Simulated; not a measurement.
Species: B, charge 0, multiplicity 2.

Property: ionisation energy (to the singlet state of charge +1; each state is the SCF solution reached for its spin), in eV. Cores are frozen in the correlated levels unless marked. UHF or UKS for open shells. No spin-orbit coupling. Non-relativistic. CBS marks a two-point X^-3 extrapolation of the correlation energy; Hartree-Fock from the larger set.

Level to compare with: CCSD(T)/CBS(aug-cc-pVTZ,aug-cc-pVQZ), 8.24 eV. It is a level with limits of its own, and the differences hold the functionals' basis error too.

### Question
Rank these functionals by how close they come to CCSD(T)/CBS(aug-cc-pVTZ,aug-cc-pVQZ), closest first: wB97M-V/def2-TZVPD; PBE0/def2-TZVPD; r2SCAN/def2-TZVPD.

### Answer
wB97M-V/def2-TZVPD (range-separated hybrid meta-GGA with VV10, 8.25 eV, difference 0.01), PBE0/def2-TZVPD (global hybrid, 8.65 eV, difference 0.41), r2SCAN/def2-TZVPD (meta-GGA, 8.76 eV, difference 0.52)
